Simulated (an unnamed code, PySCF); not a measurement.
Species: C₆H₁₄S, charge 0, multiplicity 1. SMILES: CCCCCSC
Geometry from a B3LYP-D3(BJ)/def2-TZVP (unnamed code) optimisation:
```xyz
21

C     -4.0240     0.6980    -0.4231
C     -2.6320     0.9168     0.1623
C     -1.6161    -0.1222    -0.3064
C     -0.2219     0.0896     0.2813
C      0.7784    -0.9545    -0.1996
S      2.4513    -0.8050     0.5000
C      3.0148     0.7162    -0.3087
H     -4.7289     1.4538    -0.0722
H     -4.0029     0.7437    -1.5147
H     -4.4186    -0.2814    -0.1420
H     -2.2738     1.9159    -0.1064
H     -2.6863     0.8977     1.2555
H     -1.5582    -0.1021    -1.4005
H     -1.9742    -1.1231    -0.0401
H      0.1313     1.0895     0.0140
H     -0.2688     0.0603     1.3732
H      0.8565    -0.9459    -1.2900
H      0.4490    -1.9549     0.0890
H      4.0565     0.8562    -0.0235
H      2.4446     1.5852     0.0166
H      2.9575     0.6218    -1.3938
```


Property: enthalpy of formation at 298 K (from the atomisation energy, B3LYP-D3(BJ)/def2-TZVP harmonic zero-point and thermal terms from PySCF, and the atoms' enthalpies of formation in the G2/97 table; no spin-orbit terms, and no core term in the frozen-core levels), in kcal/mol. Cores are frozen in the correlated levels unless marked. Open shells are spin-unrestricted. Spin-orbit coupling is left out. No relativistic terms. The coupled-cluster limit lacks core correlation, which all-electron functionals hold. CBS(X,Y): correlation extrapolated as X^-3; Hartree-Fock from the larger set. The bracket is a focal-point correction in the basis named.

Measured: -29.1 kcal/mol (CRC Handbook, as tabulated in the package chemicals); it holds spin-orbit and relativistic effects, and any other conformers, which these rows lack, and core correlation, which the frozen-core levels lack. This is an older compilation, not checked against later work.

```tsv
level	program	enthalpy of formation at 298 K (kcal/mol)	error against measurement
HF/cc-pV(D+d)Z	unnamed code	470.2	499.3
PBE/def2-TZVPD	unnamed code	-50.8	-21.7
PBE0-D3(BJ)/def2-TZVP	unnamed code + dftd3	-41.5	-12.4
PBE0-D3(BJ)/def2-TZVPD	unnamed code + dftd3	-41.9	-12.8
PBE0/def2-TZVP	unnamed code	-31.9	-2.8
r2SCAN0/def2-TZVPD	unnamed code	-12.2	16.9
LC-wPBE/def2-TZVPD	unnamed code	-22.2	6.9
wB97M-V/def2-TZVPD	unnamed code	-31.8	-2.7
B2GP-PLYP-D4/def2-TZVPD	unnamed code + dftd4	-2.9	26.2
B2GP-PLYP/def2-TZVPD	unnamed code	1.5	30.6
B2PLYP/def2-TZVPD	unnamed code	-0.8	28.3
RPA@PBE/cc-pV(T+d)Z	unnamed code	87.7	116.8
MP2/cc-pV(D+d)Z	unnamed code	87.9	117.0
RI-MP2/cc-pV(T+d)Z	unnamed code	-1.4	27.7
RI-MP2/CBS(cc-pV(T+d)Z,cc-pV(Q+d)Z)	unnamed code	-45.2	-16.1
SCS-MP2/cc-pV(T+d)Z	unnamed code	2.0	31.1
CCSD/6-31G*	unnamed code	149.1	178.2
CCSD(T)/aug-cc-pV(D+d)Z	unnamed code	86.4	115.5
CCSD(T)/cc-pVTZ	unnamed code	15.2	44.3
RI-MP2/CBS(cc-pV(T+d)Z,cc-pV(Q+d)Z)+[CCSD(T)-MP2]/cc-pV(T+d)Z	unnamed code	-29.4	-0.3
RI-MP2/CBS(aug-cc-pV(T+d)Z,aug-cc-pV(Q+d)Z)+[CCSD(T)-MP2]/aug-cc-pV(T+d)Z	unnamed code	-29.1	0.0
```
